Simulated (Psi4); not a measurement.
# C4H8Cl2 (SMILES CCC(Cl)CCl): HSE06/6-31G(d) (spherical functions)

What is the energy change on altering one bond length of C4H8Cl2 at HSE06/6-31G* (spherical functions)? 

The calculation is run with Psi4 1.11.

3 further runs of the same task are left out: 3 that didn't finish. Runs told in other sessions of the task aren't counted.

### 1 The molecule

C4H8Cl2 has 14 atoms, charge 0, and is taken as a singlet. SMILES: `CCC(Cl)CCl`. Geometry: relaxed at PBE0-D4/def2-TZVP. This is one conformer, not always the lowest.

Bond lengths: C1–C2 1.517 Å, C2–C3 1.513 Å, C3–Cl4 1.800 Å, C3–C5 1.514 Å, C5–Cl6 1.784 Å, C1–H7 1.091 Å, C1–H8 1.093 Å, C1–H9 1.091 Å, C2–H10 1.095 Å, C2–H11 1.095 Å, C3–H12 1.092 Å, C5–H13 1.088 Å, C5–H14 1.090 Å. Some angles: C1–C2–C3 113.9°, C2–C3–Cl4 110.5°, C2–C3–C5 114.2°, Cl4–C3–C5 105.9°, C3–C5–Cl6 110.8°, C1–C2–H10 110.6°, C1–C2–H11 109.9°, C3–C2–H10 108.5°, C3–C2–H11 106.8°, C2–C1–H7 110.7°.

### 2 The energy at HSE06/6-31G(d) (spherical functions)

Contents of run_ase.py:

```python
import numpy as np
from ase.calculators.psi4 import Psi4
from ase import Atoms

a = Atoms(['C', 'C', 'C', 'Cl', 'C', 'Cl', 'H', 'H', 'H', 'H', 'H', 'H', 'H', 'H'], positions=[
    [-1.929300, 0.107450, 0.342320],
    [-0.522780, 0.571810, 0.016290],
    [0.485400, -0.551970, -0.082940],
    [0.100560, -1.621490, -1.478900],
    [1.911460, -0.090770, -0.295280],
    [2.519050, 0.775150, 1.141160],
    [-2.605720, 0.959520, 0.429820],
    [-1.953380, -0.434840, 1.291410],
    [-2.318500, -0.554400, -0.433290],
    [-0.510490, 1.133660, -0.923430],
    [-0.163860, 1.250510, 0.796450],
    [0.435480, -1.196100, 0.797050],
    [2.572600, -0.938890, -0.457600],
    [1.979500, 0.590360, -1.143080],
])
calc = Psi4(atoms=a, method='hse06', basis='6-31G*', memory='2200MB', num_threads=1, charge=0, multiplicity=1, label='psi4-calc', reference='rks')
calc.psi4.set_options({'puream': True, 'e_convergence': 1e-09, 'd_convergence': 1e-08, 'scf_type': 'pk', 'dft_radial_points': 99, 'dft_spherical_points': 590})
a.calc = calc

print(f'energy: {a.get_potential_energy():.6f} eV')
```

Run with:

```sh
$ python run_ase.py
```

psi4-calc.dat:

```text
[...]
  Running in c1 symmetry.
[...]
  Nuclear repulsion =  361.142680908790794
[...]
  Multiplicity = 1
[...]
  Nalpha       = 33
  Nbeta        = 33
[...]
    Number of basis functions: 108
[...]
   @RKS iter   1: -1076.88492600402174   -1.07260e-01   6.63658e-03 ADIIS/DIIS
[...]
   @RKS iter  12: -1077.16598192131619    1.90994e-11   1.61302e-09 DIIS
[...]
    Orbital Energies [Eh]
    ---------------------
    Doubly Occupied:
       1A   -101.687689     2A   -101.685088     3A    -10.292271
       4A    -10.284406     5A    -10.226160     6A    -10.206236
       7A     -9.511937     8A     -9.508988     9A     -7.245359
      10A     -7.242217    11A     -7.235724    12A     -7.235447
      13A     -7.232871    14A     -7.232697    15A     -0.907123
      16A     -0.857652    17A     -0.785920    18A     -0.723936
      19A     -0.651571    20A     -0.594513    21A     -0.494452
      22A     -0.474775    23A     -0.466218    24A     -0.439460
      25A     -0.413304    26A     -0.390242    27A     -0.368700
      28A     -0.360810    29A     -0.346314    30A     -0.314906
      31A     -0.301304    32A     -0.299889    33A     -0.295894
[...]
  @RKS Final Energy: -1077.16598192131619
   => Energetics <=
    Nuclear Repulsion Energy =            361.1426809087907941
    One-Electron Energy =               -2199.5422509296431599
    Two-Electron Energy =                 823.3913123313186588
    DFT Exchange-Correlation Energy =     -62.1577242317823249
    Empirical Dispersion Energy =           0.0000000000000000
    VV10 Nonlocal Energy =                  0.0000000000000000
    Total Energy =                      -1077.1659819213161882
[...]
 Multipole Moments:
 ------------------------------------------------------------------------------------
     Multipole            Electronic (a.u.)      Nuclear  (a.u.)        Total (a.u.)
 ------------------------------------------------------------------------------------
 L = 1.  Multiply by 2.5417464519 to convert [e a0] to [Debye]
 Dipole X            :          8.5461300           -8.7774036           -0.2312736
 Dipole Y            :         -2.6441966            2.8090477            0.1648511
 Dipole Z            :         -1.1501099            1.1699109            0.0198011
 Magnitude           :                                                    0.2847024
[...]
```

Standard output:

```text
energy: -29311.179346 eV
```

Wall time 80 s (1 thread of AMD EPYC 7B13 (Zen 3), shared host); peak memory 1.1 GiB.

### 3 The distorted shape: energy and gradient at HSE06/6-31G(d) (spherical functions)

Contents of c4h8cl2.xyz:

```xyz
14
C4H8Cl2
C     -1.734685     0.438400     0.730155
C     -0.328165     0.902760     0.404125
C      0.680015    -0.221020     0.304895
Cl     0.295175    -1.290540    -1.091065
C      2.106075     0.240180     0.092555
Cl     2.713665     1.106100     1.528995
H     -2.411105     1.290470     0.817655
H     -1.758765    -0.103890     1.679245
H     -2.318500    -0.554400    -0.433290
H     -0.315875     1.464610    -0.535595
H      0.030755     1.581460     1.184285
H      0.630095    -0.865150     1.184885
H      2.767215    -0.607940    -0.069765
H      2.174115     0.921310    -0.755245
```

Contents of calc.py:

```python
import psi4

psi4.set_memory('2200 MB')
psi4.set_num_threads(1)
psi4.core.set_output_file('psi4.out', False)

with open('c4h8cl2.xyz') as f:
    atoms = ''.join(f.readlines()[2:])
geom = psi4.geometry('0 1\n' + atoms + 'symmetry c1')

psi4.set_options({
    'puream': True,
    'e_convergence': 1e-09,
    'd_convergence': 1e-08,
    'scf_type': 'pk',
    'dft_radial_points': 99,
    'dft_spherical_points': 590,
})

e_tot, wfn = psi4.gradient('hse06/6-31G*', return_wfn=True)
psi4.oeprop(wfn, 'DIPOLE', 'WIBERG_LOWDIN_INDICES', 'MAYER_INDICES', title='HSE06')
print('gradient / Eh bohr^-1')
print(e_tot.np.round(6))
print(f'energy = {wfn.energy():.10f} Eh')
for k, v in sorted(psi4.core.scalar_variables().items()):
    print(f'{k:45s} {v:18.10f}')
```

Run with:

```sh
$ python calc.py
```

psi4.out, shortened:

```text
[...]
  Running in c1 symmetry.
[...]
  Nuclear repulsion =  359.520307555226964
[...]
  Multiplicity = 1
[...]
  Nalpha       = 33
  Nbeta        = 33
[...]
    Number of basis functions: 108
[...]
   @RKS iter   1: -1076.77841625059182   -1.68499e-01   6.79650e-03 DIIS/ADIIS
[...]
   @RKS iter  12: -1077.08980300813596   -9.09495e-12   4.90293e-09 DIIS
[...]
  @RKS Final Energy: -1077.08980300813596
   => Energetics <=
    Nuclear Repulsion Energy =            359.5203075552269638
    One-Electron Energy =               -2196.2125563888057513
    Two-Electron Energy =                 821.6582693023925685
    DFT Exchange-Correlation Energy =     -62.0558234769496693
    Empirical Dispersion Energy =           0.0000000000000000
    VV10 Nonlocal Energy =                  0.0000000000000000
    Total Energy =                      -1077.0898030081359593
[...]
  -Total Gradient:
     Atom            X                  Y                   Z
    ------   -----------------  -----------------  -----------------
       1        0.021587763970     0.038071444636     0.047673007898
       2        0.007056524389     0.006654900234     0.008922257156
       3        0.000154811001     0.002842024685    -0.000009287195
       4       -0.001380220225     0.002672752739     0.003735436817
       5       -0.001045305541     0.000177088316     0.001111822820
       6       -0.002019142002    -0.002689890710    -0.004080514310
       7        0.004704397004     0.003287008053     0.007006639917
       8        0.002994706596     0.007253461952     0.004448676579
       9       -0.032307787237    -0.056685784122    -0.066868069285
      10        0.000043300196    -0.001449624226     0.000897624943
      11        0.001464188213    -0.001527527660    -0.003703658210
      12        0.000004604898     0.000588797343    -0.001789663825
[...]
```

The script printed:

```text
gradient / Eh bohr^-1
[[ 2.1588e-02  3.8071e-02  4.7673e-02]
 [ 7.0570e-03  6.6550e-03  8.9220e-03]
 [ 1.5500e-04  2.8420e-03 -9.0000e-06]
 [-1.3800e-03  2.6730e-03  3.7350e-03]
 [-1.0450e-03  1.7700e-04  1.1120e-03]
 [-2.0190e-03 -2.6900e-03 -4.0810e-03]
 [ 4.7040e-03  3.2870e-03  7.0070e-03]
 [ 2.9950e-03  7.2530e-03  4.4490e-03]
 [-3.2308e-02 -5.6686e-02 -6.6868e-02]
 [ 4.3000e-05 -1.4500e-03  8.9800e-04]
 [ 1.4640e-03 -1.5280e-03 -3.7040e-03]
 [ 5.0000e-06  5.8900e-04 -1.7900e-03]
 [-1.1400e-03  1.5060e-03  7.4000e-04]
 [-1.1100e-04 -7.0000e-04  1.9190e-03]]
energy = -1077.0898030081 Eh
CURRENT ENERGY                                  -1077.0898030081
CURRENT REFERENCE ENERGY                        -1077.0898030081
DD SOLVATION ENERGY                                 0.0000000000
DFT FUNCTIONAL TOTAL ENERGY                     -1077.0898030081
DFT TOTAL ENERGY                                -1077.0898030081
DFT VV10 ENERGY                                     0.0000000000
DFT XC ENERGY                                     -62.0558234769
GRID ELECTRONS ALPHA                               32.9999944531
GRID ELECTRONS BETA                                32.9999944531
GRID ELECTRONS TOTAL                               65.9999889061
NUCLEAR REPULSION ENERGY                          359.5203075552
ONE-ELECTRON ENERGY                             -2196.2125563888
PCM POLARIZATION ENERGY                             0.0000000000
PE ENERGY                                           0.0000000000
SCF ITERATION ENERGY                            -1077.0898030081
SCF ITERATIONS                                     12.0000000000
SCF TOTAL ENERGY                                -1077.0898030081
TWO-ELECTRON ENERGY                               821.6582693024
XC GRID RADIAL POINTS                              99.0000000000
XC GRID SPHERICAL POINTS                          590.0000000000
XC GRID TOTAL POINTS                           753761.0000000000
```

Run time: 1.8 min. Hardware: 1 thread of AMD EPYC 7B13 (Zen 3), shared host; peak memory 1.1 GiB.

### 4 Outcome

At HSE06/6-31G* (spherical functions):

| quantity | value |
| --- | --- |
| first shape: total energy | -1077.16598 Eh |
| first shape: dipole moment | 0.72 D |
| first shape: HOMO energy | -8.05 eV |
| first shape: LUMO energy | 0.06 eV |
| first shape: HOMO–LUMO gap | 8.11 eV |
| distorted shape: total energy | -1077.08980 Eh |
| distorted shape: dipole moment | 0.82 D |
| distorted shape: HOMO energy | -7.77 eV |
| distorted shape: LUMO energy | -0.05 eV |
| distorted shape: HOMO–LUMO gap | 7.71 eV |
| distorted shape: largest force on an atom | 4.804 eV/Å |
| energy change with the C1–H9 bond stretched from 1.091 to 1.637 Å | 2.073 eV |

With the C1–H9 bond stretched from 1.091 to 1.637 Å the energy rises by 2.07 eV (200 kJ/mol). The first shape isn't relaxed at this level, so the change isn't measured from a minimum.
